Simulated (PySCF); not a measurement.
# Frontier levels across methods

N-ethylacetamide, C₄H₉NO.
Z-matrix (Å and degrees, PBE0-D3(BJ)/def2-SVP geometry), rows numbered from 1:
```
C 
C   1  1.5207
N   2  1.4433  1  113.44
C   3  1.3629  2  121.99  1    99.00
C   4  1.5126  3  115.11  2  -175.24
O   4  1.2154  3  122.66  2     3.77
H   1  1.1003  2  110.41  3   -58.92
H   1  1.1019  2  111.65  3    61.40
H   1  1.1008  2  110.74  3  -178.52
H   2  1.0995  1  110.02  3   118.44
H   2  1.1028  1  110.61  3  -122.89
H   3  1.0109  2  118.86  1   -73.27
H   5  1.1012  4  108.92  3    98.94
H   5  1.0973  4  108.56  3  -144.34
H   5  1.0995  4  113.50  3   -22.14
```

Basis pcSseg-1 throughout (PySCF), one geometry. The structure is a single PBE0-D3(BJ)/def2-SVP conformer in the gas phase; no vibrational or solvent corrections.

Task: How do the orbital energies, the gap and the dipole change with the method?

Result: 
| method | kind | HOMO (eV) | LUMO (eV) | gap (eV) | μ (D) | SCF cycles |
| --- | --- | --- | --- | --- | --- | --- |
| BLYP | GGA | -5.42 | -0.07 | 5.34 | 3.58 | 15 |
| OPBE | GGA | -5.48 | -0.07 | 5.41 | 3.55 | 16 |
| PBE | GGA | -5.53 | -0.18 | 5.36 | 3.58 | 15 |
| BP86 | GGA | -5.66 | -0.26 | 5.40 | 3.61 | 15 |
| LDA | LDA | -5.72 | -0.39 | 5.33 | 3.67 | 15 |
| PBE0 | global hybrid | -7.18 | 0.88 | 8.06 | 3.71 | 14 |
| HF | Hartree–Fock | -10.57 | 3.91 | 14.48 | 4.01 | 11 |

The HOMO spans 5.15 eV, from BLYP down to HF, and the gap runs from 5.33 eV (LDA) to 14.48 eV (HF). Over the methods BLYP (0 %), OPBE (0 %), PBE (0 %), BP86 (0 %), LDA (0 %), PBE0 (25 %), HF (100 %), a straight line through the gap against the share of exact exchange rises by 0.91 eV for each 10 % (correlation coefficient 0.999). The dipole ranges from 3.55 D (OPBE) to 4.01 D (HF). This basis has no diffuse functions.

The vertical ΔSCF ionisation energy at PBE0/def2-SVPD is 9.37 eV; −ε(HOMO) comes closest to it with HF (10.57 eV).

Wall-clock times with 15 atoms in the input: HF/pcSseg-1 NMR shielding, 5.6 s; LDA/pcSseg-1 NMR shielding, 16 s; BLYP/pcSseg-1 NMR shielding, 20 s; PBE/pcSseg-1 NMR shielding, 20 s; OPBE/pcSseg-1 NMR shielding, 21 s; PBE0/pcSseg-1 NMR shielding, 21 s; TDDFT PBE0/def2-SVPD, 2.8 min. They ran on one thread (processor not recorded). This isn't a like-for-like benchmark.
